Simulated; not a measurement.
Job for the program: R-CCSD(T)/aug-cc-pVDZ on CH3F (SMILES CF) with ghost functions.

Input:
```yaml
crystal:
  periodic: [false, false, false]
  atoms:
    - {symbol: C, position_ang: [-0.22192692, 0.59235488, 3.13726726]}
    - {symbol: F, position_ang: [0.23630447, -0.58220240, 2.52229317]}
    - {symbol: H, position_ang: [-0.52768085, 1.28668896, 2.35637456]}
    - {symbol: H, position_ang: [-1.06378971, 0.33262320, 3.77808689]}
    - {symbol: H, position_ang: [0.59466944, 1.00731806, 3.72679793]}
basis:
  gaussian:
    orbitals: aug-cc-pVDZ
    ghost_atoms:
      - {symbol: O, position_ang: [0.00035071, 0.48345160, -0.13920918]}
      - {symbol: H, position_ang: [0.20934145, -0.13535940, 0.57280373]}
      - {symbol: H, position_ang: [-0.43860270, -0.04081437, -0.81579487]}
magnetization: {spin_polarized: false}
correlation: {method: ccsd_t, electrons: outside_noble_gas}
scf: {lower_state_search: off}
```

Output:

```
WARN dft: RAYON_NUM_THREADS=1 ignored (pool sized by the plan → 1); use --threads N
Functional definition: HF
these checks for a lower state are left out or cut short: stability, starts, cluster_reference, orbital_swaps, neighbouring_geometries, increment
integrals: 0.17 GiB planned
994 factors; integrals over basis functions are off by at most 1.0e-3 eV
mean field: 0.21 GiB planned
mean field evaluation 1: about -3782.9997 eV, gradient 2.1e1 eV
mean field evaluation 2: about -3783.0001 eV, gradient 2.1e1 eV
mean field evaluation 4: about -3783.9298 eV, gradient 2.4e0 eV
mean field evaluation 8: about -3783.9440 eV, gradient 3.3e-5 eV
mean field -3783.94401834 eV, -139.0573778247 hartree, gradient 1.3e-6 eV, S^2 0.000000; 0 other end points of the search recorded, 0 dependent functions left out
2 core orbitals not correlated
reference -3783.94401834 eV, -139.0573778247 hartree; 7, 7 occupied and 105, 105 virtual orbitals, 994 factors
second order -9.80417568 eV of doubles, -0.00000000 eV of singles
coupled cluster: 0.50 GiB planned
cycle   1  -10.06126941 eV  change   -2.6e-1 eV  update   7.1e-2
cycle   2  -10.29814580 eV  change   -2.4e-1 eV  update   2.0e-2
cycle   3  -10.36247626 eV  change   -6.4e-2 eV  update   9.6e-3
cycle   4  -10.36020105 eV  change    2.3e-3 eV  update   1.6e-3
cycle   5  -10.35968182 eV  change    5.2e-4 eV  update   6.1e-4
cycle   6  -10.35995788 eV  change   -2.8e-4 eV  update   1.6e-4
cycle   7  -10.35996608 eV  change   -8.2e-6 eV  update   5.1e-5
cycle   8  -10.35994632 eV  change    2.0e-5 eV  update   1.6e-5
cycle   9  -10.35994768 eV  change   -1.4e-6 eV  update   5.2e-6
perturbative correction -0.25571187 eV, -0.0093972380 hartree
Total energy: -3794.55967790 eV, -139.4474961179 hartree
Checks for a lower state left out: stability, starts, cluster_reference, orbital_swaps, neighbouring_geometries, increment
```

The run converged.

Cost: about 5 core-seconds (a rough figure).
